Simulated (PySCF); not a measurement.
# The potential of point charges around 1-pentyne

Species: 1-pentyne (`C#CCCC`). Coordinates (PBE0-D3(BJ)/def2-TZVP, Å) and charges (e) from the PBE0/pcSseg-2 density (PySCF):

| atom | x | y | z | Mulliken | IAO | Hirshfeld | ESP-fitted |
| --- | --- | --- | --- | --- | --- | --- | --- |
| C1 | 2.993 | 0.147 | -0.376 | -0.2790 | -0.2700 | -0.1340 | -0.5538 |
| C2 | 1.831 | -0.149 | -0.431 | +0.1148 | -0.0191 | -0.0400 | +0.0528 |
| C3 | 0.419 | -0.487 | -0.476 | +0.0005 | -0.2777 | -0.0599 | -0.0741 |
| C4 | -0.442 | 0.405 | 0.417 | -0.0472 | -0.2462 | -0.0678 | +0.2500 |
| C5 | -1.912 | 0.035 | 0.343 | -0.0572 | -0.4297 | -0.1224 | -0.4327 |
| H6 | 4.025 | 0.401 | -0.331 | +0.0392 | +0.2012 | +0.0877 | +0.3363 |
| H7 | 0.067 | -0.419 | -1.512 | +0.0426 | +0.1627 | +0.0572 | +0.0726 |
| H8 | 0.293 | -1.535 | -0.179 | +0.0427 | +0.1629 | +0.0572 | +0.0732 |
| H9 | -0.083 | 0.326 | 1.447 | +0.0318 | +0.1434 | +0.0448 | -0.0147 |
| H10 | -0.298 | 1.448 | 0.120 | +0.0317 | +0.1435 | +0.0447 | -0.0148 |
| H11 | -2.076 | -1.000 | 0.657 | +0.0187 | +0.1399 | +0.0427 | +0.0980 |
| H12 | -2.515 | 0.677 | 0.988 | +0.0424 | +0.1491 | +0.0466 | +0.1087 |
| H13 | -2.295 | 0.135 | -0.676 | +0.0190 | +0.1400 | +0.0428 | +0.0984 |

Points outside the species (Å): A (0.4, 4.2, 1.1); B (0.7, 1.1, 4.8); C (3.6, 2.7, 3.3); D (5.1, 3.8, -4.8); E (-0.7, 2.1, -5.9).

Task: Find the potential V = 14.3996 V·Å × Σ q/r of each set of charges at these points.

Result: In volts:

```json
{"point": "A", "nearest atom": "H10", "distance (Å)": "3.00", "Mulliken": "+0.028", "IAO": "-0.026", "Hirshfeld": "-0.012", "ESP-fitted": "-0.022"}
{"point": "B", "nearest atom": "H9", "distance (Å)": "3.53", "Mulliken": "+0.032", "IAO": "-0.017", "Hirshfeld": "-0.005", "ESP-fitted": "-0.013"}
{"point": "C", "nearest atom": "H6", "distance (Å)": "4.32", "Mulliken": "-0.140", "IAO": "-0.079", "Hirshfeld": "-0.059", "ESP-fitted": "-0.088"}
{"point": "D", "nearest atom": "H6", "distance (Å)": "5.72", "Mulliken": "-0.097", "IAO": "-0.043", "Hirshfeld": "-0.037", "ESP-fitted": "-0.048"}
{"point": "E", "nearest atom": "H7", "distance (Å)": "5.12", "Mulliken": "+0.039", "IAO": "-0.010", "Hirshfeld": "+0.001", "ESP-fitted": "+0.002"}
```

Task: How far are the other sets from the ESP-fitted one at these points?

Result: Root-mean-square difference: IAO 0.008 V, Hirshfeld 0.015 V, Mulliken 0.047 V. The ESP scheme fits charges at the nuclei, held to the total charge, to the electrostatic potential on points at 1.4 to 2.0 times the van der Waals radii.

Task: What energy would a point charge of +3 e have at C in the field of the ESP charges, leaving out polarisation?

Result: -0.264 eV = -25.5 kJ/mol, an attraction.

Geometry: PBE0-D3(BJ)/def2-TZVP, one conformer, isolated molecule.

The values belong to the conformer `[CH:1]#[C:2][CH2:3][CH2:4][CH3:5]`: C2–C3–C4–C5 180°.

Run time: the PBE0/pcSseg-2 NMR shielding run behind this (13 atoms in its input) took 82 s on 2 threads of Intel Xeon at 2.5 GHz, with a peak memory of 1.9 GiB. The host was shared with other jobs.
